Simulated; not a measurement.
Input (CAM-B3LYP/def2-TZVPD):

Input:
```yaml
crystal:
  periodic: [false, false, false]
  atoms:
    - {symbol: O, position_ang: [0.02020823, 1.01983024, 0.03651820]}
    - {symbol: H, position_ang: [-0.91858206, 1.34752059, 0.03195986]}
    - {symbol: Cl, position_ang: [0.04452448, -0.55918603, -0.01906502]}
basis:
  gaussian:
    orbitals: def2-TZVPD
hamiltonian:
  xc: {name: CAM-B3LYP}
total_charge: 1
magnetization: {spin_polarized: true, initial_magnetization: 1}
output: {forces: true}
```

End of the output:

```
162 factors; integrals over basis functions are off by at most 3.8e-5 eV
mean field: 0.32 GiB planned
mean field evaluation 1: about -14565.0605 eV, gradient 5.4e1 eV
mean field evaluation 2: about -14543.9270 eV, gradient 8.8e1 eV
mean field evaluation 4: about -14574.1792 eV, gradient 2.7e0 eV
mean field evaluation 8: about -14574.2081 eV, gradient 1.7e-1 eV
mean field evaluation 16: about -14574.2320 eV, gradient 2.3e-4 eV
mean field -14574.23198078 eV, -535.5931465244 hartree, gradient 1.4e-5 eV, S^2 0.755583; 1 other end points of the search recorded, 0 dependent functions left out
the calculation of the forces begins
reference -14574.23205885 eV, -535.5931493934 hartree; 13, 12 occupied and 82, 83 virtual orbitals, 531 factors
Total energy: -14574.23205885 eV, -535.5931493934 hartree
Atom 0 at     0.020208     1.019830     0.036518 Å, force    -0.054891    -0.618047    -0.022866 eV/Å
Atom 1 at    -0.918582     1.347521     0.031960 Å, force     0.061455    -0.016066     0.000489 eV/Å
Atom 2 at     0.044524    -0.559186    -0.019065 Å, force    -0.006564     0.634113     0.022377 eV/Å
Dipole moment:    -0.363558     0.110650    -0.002342 e Å
```
